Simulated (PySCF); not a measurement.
# C2H5Cl (chloroethane) at 6 levels

Aim: a comparison of 6 runs (B3LYP/6-311+G**, BLYP/6-311+G**, PBE0/6-311+G**, SVWN5/6-311+G**, wB97M-V/6-311+G**, CCSD(T)/6-311+G**) of C2H5Cl (chloroethane). Input form: a Python script.

The calculation is run with PySCF 2.14.0.

## Step 1: The molecule

C2H5Cl has 8 atoms, charge 0, and is taken as a singlet. As SMILES, `CCCl`. Geometry: relaxed at PBE0-D4/def2-TZVP.

Bond lengths: C1–C2 1.507 Å, C2–Cl3 1.788 Å, C1–H4 1.094 Å, C1–H5 1.091 Å, C1–H6 1.091 Å, C2–H7 1.089 Å, C2–H8 1.089 Å. Some angles: C1–C2–Cl3 111.4°, C1–C2–H7 111.9°, C1–C2–H8 111.9°, Cl3–C2–H7 106.3°, Cl3–C2–H8 106.3°, C2–C1–H4 109.6°, C2–C1–H5 111.0°, C2–C1–H6 111.0°, H7–C2–H8 108.7°, H4–C1–H5 108.4°.

## Step 2: A single-point energy at B3LYP/6-311+G(d,p) (run 1)

job.py

```python
from pyscf import gto, dft

molecule = gto.M(
    atom='''
C     -0.837168     1.107002    -0.587667
C      0.523549    -1.170024     0.448111
Cl     3.527760    -0.329682     1.745124
H     -2.663210     0.528330    -1.364704
H      0.255208     2.001125    -2.090264
H     -1.172745     2.503944     0.890987
H      0.897658    -2.571955    -1.012402
H     -0.531051    -2.068721     1.970833
''',
    basis='6-311+g**',
    unit='bohr',
    max_memory=1860,
    verbose=3,
)

mf = dft.RKS(molecule)
mf.xc = 'b3lyp'
mf.grids.level = 5
mf.conv_tol = 1e-10
mf.kernel()
if not mf.converged:
    mf = mf.newton().run(mf.mo_coeff, mf.mo_occ)

energy = mf.e_tot
print('E(%s) = %.9f' % ('B3LYP', energy))
```

The run is started by

```
$ OMP_NUM_THREADS=1 python job.py
```

Log:

```text
converged SCF energy = -539.479957470879
E(B3LYP) = -539.479957471
```

Run time: 20 s. Hardware: 1 thread of Arm Neoverse V1, shared host; peak memory 0.53 GiB.

## Step 3: The energy at BLYP/6-311+G(d,p) (run 2)

calc.py

```python
from pyscf import gto, dft

mol = gto.M(
    atom='''
C     -0.837168     1.107002    -0.587667
C      0.523549    -1.170024     0.448111
Cl     3.527760    -0.329682     1.745124
H     -2.663210     0.528330    -1.364704
H      0.255208     2.001125    -2.090264
H     -1.172745     2.503944     0.890987
H      0.897658    -2.571955    -1.012402
H     -0.531051    -2.068721     1.970833
''',
    basis='6-311+g**',
    verbose=3,
    max_memory=1860,
    charge=0,
    unit='bohr',
)

mf = dft.RKS(mol)
mf.xc = 'blyp'
mf.grids.level = 5
mf.conv_tol = 1e-10
mf.kernel()
if not mf.converged:
    mf = mf.newton().run(mf.mo_coeff, mf.mo_occ)

energy = mf.e_tot
print('E(%s) = %.9f' % ('BLYP', energy))
```

The run is started by

```
$ OMP_NUM_THREADS=1 python calc.py
```

Log:

```text
converged SCF energy = -539.405280474554
E(BLYP) = -539.405280475
```

Run time: 20 s. Hardware: 1 thread of Arm Neoverse V1, shared host; peak memory 0.53 GiB.

Runs 3 to 5 aren't shown in full; the table further down has their settings and results.

## Step 4: A single-point energy at CCSD(T)/6-311+G(d,p) (run 6)

job.py

```python
from pyscf import gto, cc

molecule = gto.Mole()
molecule.atom = '''
C       -0.443010       0.585800      -0.310980
C        0.277050      -0.619150       0.237130
Cl       1.866810      -0.174460       0.923480
H       -1.409310       0.279580      -0.722170
H        0.135050       1.058950      -1.106120
H       -0.620590       1.325030       0.471490
H        0.475020      -1.361020      -0.535740
H       -0.281020      -1.094720       1.042920
'''
molecule.charge = 0
molecule.max_memory = 1860
molecule.spin = 0
molecule.verbose = 4
molecule.basis = '6-311+g**'
molecule.build()

mf = molecule.RHF()
mf.conv_tol = 1e-10
mf.kernel()
if not mf.converged:
    mf = mf.newton().run(mf.mo_coeff, mf.mo_occ)

mycc = cc.CCSD(mf, frozen=7)
mycc.kernel()
e_t = mycc.ccsd_t()
e_tot = mycc.e_tot + e_t
print('E(%s) = %.9f' % ('CCSD(T)', e_tot))
```

The run is started by

```
$ OMP_NUM_THREADS=1 python job.py
```

Log:

```text
PySCF version 2.14.0

[... 62 lines left out ...]
converged SCF energy = -538.179965734248
[... 12 lines left out ...]
Init t2, MP2 energy = -538.628387823681  E_corr(MP2) -0.448422089432869
[... 11 lines left out ...]
CCSD converged
[... 2 lines left out ...]
E(CCSD(T)) = -538.684049723
```

It took 48 s on 1 thread of Arm Neoverse V1, shared host; peak memory 0.7 GiB.

## Step 5: The series

```csv
run,level,nlc grid,integration grid,energy (Eh),dipole moment (D) of the reference,HOMO energy (eV),LUMO energy (eV),wall time
1,B3LYP/6-311+G**,–,5,-539.479957,2.18,-8.12,-0.02,20 s
2,BLYP/6-311+G**,–,5,-539.405280,2.12,-6.84,-0.46,20 s
3,PBE0/6-311+G**,–,5,-539.206805,2.20,-8.37,0.26,20 s
4,SVWN5/6-311+G**,–,5,-537.216546,2.15,-7.06,-0.61,13 s
5,wB97M-V/6-311+G**,1,5,-539.381650,2.19,-10.70,1.08,92 s
6,CCSD(T)/6-311+G**,–,–,-538.684050,2.39,-11.72,1.89,48 s
```

## Step 6: What came out

| quantity | value |
| --- | --- |
| run 6: total energy | -538.68405 Eh |
| run 6: dipole moment (Hartree–Fock density) | 2.39 D |
| run 6: HOMO energy (Hartree–Fock orbitals) | -11.72 eV |
| run 6: LUMO energy (Hartree–Fock orbitals) | 1.89 eV |
| run 6: HOMO–LUMO gap (Hartree–Fock orbitals) | 13.61 eV |
| run 6: correlation energy (7 core orbitals frozen) | -504.1 mEh |
| run 6: (T) correction | -14.64 mEh |
| run 6: T1 diagnostic | 0.008 |

In words: Over runs 1, 2, 3, 4, 5 the dipole moment (its size) runs from 2.12 D (BLYP/6-311+G**) to 2.20 D (PBE0/6-311+G**). Over runs 1, 2, 3, 4, 5 the HOMO–LUMO gap runs from 6.39 eV (BLYP/6-311+G**) to 11.77 eV (wB97M-V/6-311+G**). Totals of different functionals can't be ranked against each other. All runs together took 3.6 min, the longest 92 s.
